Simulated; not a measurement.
Compare A (`FC1C=CC1`) with its isomer B (`CC1=C(F)C1`).

Calculated with an electronic-structure code (gas phase, PBE0-D4/def2-TZVP geometries, no zero-point term in ΔE). CCSD(T)/CBS is the MP2 limit (def2-TZVPP, def2-QZVPP) plus CCSD(T) − MP2 in def2-TZVPP, frozen cores. DFT in def2-TZVPP. B3LYP here is the variant with VWN-RPA as its local correlation; programs differ in this.

Which is lower in electronic energy at CCSD(T)/CBS, and by how much? (An estimate is asked.)

The calculation gave: A, by 26.9 kcal/mol.

Give E(B) − E(A) in kcal/mol with CCSD(T)/def2-TZVPP, PBE0-D4, B3LYP, LDA (SPW92), B3LYP-D4, MP2/def2-TZVPP, BLYP-D4. (Estimate.)

The calculation gave: CCSD(T)/def2-TZVPP 26.2, PBE0-D4 23.7, B3LYP 23.0, LDA (SPW92) 22.6, B3LYP-D4 23.6, MP2/def2-TZVPP 24.7, BLYP-D4 22.1. None reverses the order clearly.

Does the order hold for the free energy at 298.15 K (harmonic terms from PBE0-D4)? (Estimate.)

The calculation gave: Yes: G(B) − G(A) = +25.0 kcal/mol.

Largest T1 diagnostic: 0.011.

From PBE to PBE0 (25 % exact exchange), in def2-TZVPP and without D4, E(B) − E(A) moves by +2.1 kcal/mol. In def2-TZVPP, CCSD(T) changes the Hartree–Fock value by −1.5 kcal/mol (the triples alone add −0.4 kcal/mol) and MP2 changes it by −3.0 kcal/mol.

Wall-clock times of runs on species here (10 atoms): BLYP-D4/def2-TZVPP single point (2 runs), 2.6 to 3.1 s each; PBE0-D4/def2-TZVP vibrational analysis (2 runs), 3.1 to 3.6 min each. They ran on 2 threads of Arm Neoverse V1 (where recorded). Some hosts were shared, and the program was a development build.
